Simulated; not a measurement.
Working through a ranking of conformers of C5H10O, SMILES CC(O)C1CC1

Computed with the Python package of the program (0.2.0).

Notebook, run cell by cell (the value of a cell's last expression is shown):

**Cell 1**
```python
import dft as az
from rdkit import Chem
from rdkit.Chem import AllChem
```

**Cell 2**
```python
rd = Chem.AddHs(Chem.MolFromSmiles('CC(O)C1CC1'))
ids = list(AllChem.EmbedMultipleConfs(rd, numConfs=20, randomSeed=17, pruneRmsThresh=0.4))
field = [energy for _, energy in AllChem.MMFFOptimizeMoleculeConfs(rd)]
distinct = {round(e, 2): i for i, e in zip(ids, field)}
chosen = sorted(distinct.items())[:5]
found = []
for force_field, index in chosen:
    geometry = az.Crystal.molecule()
    for atom, xyz in zip(rd.GetAtoms(), rd.GetConformer(index).GetPositions()):
        geometry = geometry.atom(atom.GetSymbol(), xyz.round(5).tolist())
    job = geometry.calculation()
    job = job.basis(gaussian='cc-pVDZ')
    job = job.functional('pbe0')
    found.append(job.run().report['free_energy_ev'])
print('conformer   MMFF (kcal/mol)   this level (kcal/mol)')
for (force_field, index), e in zip(chosen, found):
    print(f'{index:9d} {force_field - chosen[0][0]:17.2f} {23.060548 * (e - min(found)):17.3f}')
```
Output:
```text
conformer   MMFF (kcal/mol)   this level (kcal/mol)
        0              0.00             0.000
        3              1.11             1.221
        4              1.50             1.389
        7              1.59             0.627
        5              2.40             0.846
```

The conformers keep their force-field geometries. It ran for 33 s on 1 thread of Arm Neoverse V1, with other jobs on the host, peak memory 0.4 GiB.
